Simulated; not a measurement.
The same path of C2H8Si + H (12 atoms, charge 0, multiplicity 2) was run twice with different band settings. Lost on the way: H1–Si2. Made: H1–H5.

Method: UKS PBE-D4/6-31G*.

Relaxed end points:

```xyz
12
Properties=species:S:1:pos:R:3
H 0.729 -1.046 1.078
Si -0.297 -0.485 0.129
C 0.460 -0.325 -1.600
C -0.915 1.184 0.779
H 2.738 -1.595 2.666
H -1.443 -1.461 0.086
H 1.319 0.368 -1.592
H 0.816 -1.301 -1.970
H -0.279 0.062 -2.322
H -0.088 1.912 0.845
H -1.355 1.080 1.785
H -1.686 1.607 0.114
```

```xyz
12
Properties=species:S:1:pos:R:3
H 1.887 -1.323 1.998
Si -0.511 -0.502 -0.001
C 0.387 -0.323 -1.666
C -0.982 1.182 0.744
H 2.490 -1.416 2.440
H -1.744 -1.360 -0.165
H 1.318 0.258 -1.554
H 0.650 -1.309 -2.083
H -0.254 0.198 -2.402
H -0.087 1.803 0.916
H -1.500 1.057 1.709
H -1.656 1.735 0.064
```

Common settings: movable images 5; climbing image yes; spring 5.0 eV/Å²; start path through a guess of the saddle point; force threshold 0.03 eV/Å; iteration limit 60; end points relaxed.

| run | optimiser | largest step |
| --- | --- | --- |
| 1 | quadratic models (default) | default |
| 2 | lbfgs | 0.5 Å |

(1) What does each run give, and how far can it be trusted?

## Answers

(1) Run 1: converged after 6 iterations, highest image 0.038 eV above the first end. A vibrational analysis at the climbing image gives one clearly imaginary mode, 433i cm⁻¹: a first-order saddle point.
Run 2: converged after 26 iterations, highest image 0.039 eV above the first end. Another band between the same ends (5 images) ends at a top of the same energy, where a vibrational analysis finds 1 clearly imaginary mode.

Wall time of the runs: PBE-D4/6-31G* relaxation (2 runs, 12 atoms), 12 to 16 s each; PBE-D4/6-31G* vibrational analysis, 76 s; PBE-D4/6-31G* path search (2 runs, 12 atoms), 65 s to 3.7 min each. They ran on 2 threads of Intel Xeon Platinum 8259CL (Skylake/Cascade Lake). Launch command: `dft run input.yaml --threads 2 --pin off --max-ram 3072MiB --backend cpu --events-out ev --progress --plain --runs-dir out`. Each time covers all that its run computed. The hosts were shared, so the times are rough. The program was a development build.
